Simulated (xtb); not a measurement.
Input for xtb:
```
$ xtb mol.xyz --gfn 0 --chrg 2 --uhf 0 --json

# file mol.xyz
4

N      0.00000000    -0.00000000     0.00000000
H      0.01502573     1.02772160    -0.01944823
H      0.88265094    -0.52673581     0.01709961
H     -0.89767667    -0.50098579     0.00234863
```

Task: What does this run give for the HOMO-LUMO gap, partial charges in atom order, total energy?

Result: 
```json
{
  "HOMO-LUMO gap": "3.68 eV",
  "partial_charges_in_atom_order": "N1 -0.74, H2 0.91, H3 0.91, H4 0.91",
  "total_energy": "-0.3504 Eh"
}
```
